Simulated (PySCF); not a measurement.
Compound: maleimide, C4H3NO2.
Bonds: O1–C2 (double), C2–C3, C3–C4 (double), C4–C5, C5–O6 (double), C5–N7, C2–N7. Hydrogens: H8 on C3; H9 on C4; H10 on N7.

The computed photoelectron lines, unassigned: C 1s: 291.79 (area 2), 294.78 (area 2) eV; N 1s: 406.72 eV; O 1s: 538.06 eV.

Method used: delta-SCF UKS SCAN, pcX-2 on the ionised atom, pcseg-1 elsewhere, spin-free X2C in PySCF. Geometry: PBE0-D3(BJ)/def2-SVP; no solvent, vibrations or thermal averaging.

Q: Which carbon gives which C 1s line?

A: 291.79 eV: C3/C4 (alkene CH carbon); 294.78 eV: C2/C5 (amide carbonyl carbon). The listed C 1s values span 2.99 eV, from C3/C4 (bonded to C (double bond), C and H) to C2/C5 (bonded to O (double bond), N and C). Summing the Pauling electronegativity differences to the bonded atoms, each weighted by its formal bond order, gives -0.35 for the lowest site and +2.27 for the highest.

Bonded neighbours of each site: O1/O6: C (double bond); C2/C5: O (double bond), N and C; C3/C4: C (double bond), C and H; N7: 2 C and H.

Q: Which photon wavelength matches the C 1s of C2/C5 threshold?

A: λ = hc/E = 12398.42 eV Å / 294.78 eV = 42.060 Å.

The first atom of each set that the bonding makes equivalent was ionised and stands for the set.

Time and hardware: the PySCF run behind this (10 atoms in its input) took 27 s (wall time) on one thread (processor not recorded).
